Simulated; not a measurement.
## One elementary step

Start structure (CH5FSi, singlet), relaxed at PBE0-D4/def2-TZVP:

```xyz
8
angstrom
Si -0.7469 -0.4407 -0.0593
F -0.3919 -1.9912 -0.2675
C 0.8215 0.5379 0.0723
H 1.4226 0.4410 -0.8345
H -1.5584 -0.0135 -1.2271
H -1.5586 -0.3366 1.1797
H 0.5896 1.5973 0.2143
H 1.4222 0.2057 0.9220
```

The step: CH₅FSi ([CH3][SiH2][F]) → CH₄Si ([CH2][SiH2]) + HF; bonds formed: F2–H4; bonds broken: Si1–F2, C3–H4. Basis: def2-TZVPP and def2-QZVPP; cores frozen in the correlated methods. Extrapolation: Hartree–Fock as exp(−7.88 √X), correlation as X^−2.97. Energies below are by CCSD(T) at an estimated basis limit (MP2 extrapolated from triple and quadruple zeta, plus CCSD(T) − MP2 in triple zeta).

Problem. What are the electronic barrier and the energy of the step, from the start structure to the end structure? (To be estimated.)

Solution. By the calculation: Barrier 86.97 kcal/mol; step energy 79.86 kcal/mol (uphill); reverse barrier, their difference, 7.11 kcal/mol. Barrier and step energy count from the start structure, the reverse barrier from the end structure.

The saddle point: One imaginary mode of 313i cm⁻¹.
| pair | start (Å) | saddle (Å) | end (Å) |
| --- | --- | --- | --- |
| F2–H4 | 3.09 | 1.02 | 0.94 |
| Si1–F2 | 1.60 | 2.21 | 3.42 |
| C3–H4 | 1.09 | 1.80 | 2.04 |

Zero-point energy (harmonic, PBE0-D4): ZPE is 35.33 kcal/mol at the start and 32.14 kcal/mol at the saddle, so the barrier goes from 86.97 to 83.77 kcal/mol.

First-order rate constant out of the start structure at 498 K by transition-state theory, with harmonic vibrational free energies alone and no tunnelling: ΔA‡ = 84.15 kcal/mol, so k = (kB T/h) exp(−ΔA‡/kB T) ≈ 10^-24 s⁻¹ (an order of magnitude at best: rotation, the number of equivalent paths and anharmonicity are left out).

The T1 diagnostic stays at or below 0.016. The restricted Hartree–Fock reference is unstable towards an unrestricted one at one or more of these structures.

Labels in which every atom is bracketed show which atoms are joined, not bond orders.

For scale, one of the runs: CCSD(T)/def2-TZVPP, 174 basis functions, launched by `dft run in.yaml --threads 2 --pin off --events-out ev --progress --plain --max-ram 4352MiB`. Hardware: 2 CPU threads of an Intel Xeon 6975P-C, shared host. Wall time 11 s; peak host memory 1.7 GiB.
